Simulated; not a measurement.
**Which method gave which barrier?**

Saddle point of C2H5NS, singlet (C₂H₅NS (CC(=N)S) → C₂H₅NS (C=C(N)S); bonds formed: H1–N5; bonds broken: H1–C2), PBE0-D4/def2-TZVP structure:

H1  (-1.247, -0.346, -0.815)
C2  (0.043, -1.032, -0.381)
C3  (-0.081, 0.260, 0.221)
S4  (0.857, 1.035, 1.463)
N5  (-1.161, 0.818, -0.281)
H6  (0.437, -1.871, 0.186)
H7  (0.445, -0.964, -1.391)
H8  (1.947, 0.265, 1.328)
H9  (-1.241, 1.835, -0.330)
(Å)

Program: an electronic-structure code. Basis: def2-TZVPP, with def2-QZVPP for the basis limit. Cores are frozen in the correlated methods. Extrapolation: Hartree–Fock as exp(−7.88 √X), correlation as X^−2.97. Four methods, as single points on the PBE0-D4 structures, gave these electronic barriers from the start structure: 2.256, 2.699, 2.897, 3.513 eV.

(1) The methods were, in alphabetical order, CCSD(T), HF, PBE0-D4, SPW92. Which gave which? (Judge from chemistry; the calculation decides.)

No T1 diagnostic of these runs exceeds 0.017.

Results:

(1) Computed: SPW92 2.256; PBE0-D4 2.699; CCSD(T) 2.897; HF 3.513 eV. For comparison, CCSD(T) at an estimated basis limit (MP2 extrapolated from triple and quadruple zeta, plus CCSD(T) − MP2 in triple zeta) gives 2.877 eV.

For scale, one of the runs: CCSD(T)/def2-TZVPP, 205 basis functions, launched by `dft run in.yaml --threads 4 --pin off --events-out ev --progress --plain --max-ram 9574MiB`. The run took 53 s on 4 CPU threads of an Arm Neoverse V1 (shared host), with 2.6 GiB of host memory at its peak.
